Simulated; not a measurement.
System: 1-methylsulfonylethyne, C3H4O2S (charge 0, singlet). 
Geometry from a B3LYP-D3(BJ)/def2-TZVP optimisation:
```xyz
10

C      2.3876     0.8008     0.2859
C      1.2753     0.3710     0.1537
S     -0.3150    -0.2778    -0.0346
C     -1.2906     1.2008    -0.1840
O     -0.6622    -0.9383     1.1924
O     -0.3505    -0.9830    -1.2851
H      3.3771     1.1734     0.4036
H     -0.9622     1.7550    -1.0602
H     -1.1868     1.7872     0.7259
H     -2.3195     0.8632    -0.3073
```
Charge 0, spin multiplicity 1.


Quantity: enthalpy of formation at 298 K (from the atomisation energy, B3LYP-D3(BJ)/def2-TZVP harmonic zero-point and thermal terms from the program, and the atoms' enthalpies of formation in the G2/97 table; no spin-orbit terms, and no core term in the frozen-core levels), in kcal/mol. Valence correlation only, unless marked. Open shells are spin-unrestricted. No spin-orbit coupling. Non-relativistic unless marked X2C. The coupled-cluster limit lacks core correlation, which all-electron functionals hold. CBS marks a two-point X^-3 extrapolation of the correlation energy; Hartree-Fock from the larger set.

```
level                      program  enthalpy of formation at 298 K (kcal/mol)
------------------  --------------  -----------------------------------------
PBE/def2-TZVPD             unnamed                                      -44.6
BLYP-D4/def2-TZVPD  unnamed + dftd4                                      -13.7
```

### Question
Predict the CCSD(T)/CBS(aug-cc-pV(T+d)Z,aug-cc-pV(Q+d)Z) result.

### Answer
-9.6 kcal/mol, so BLYP-D4/def2-TZVPD differs from it by -4.1 kcal/mol.
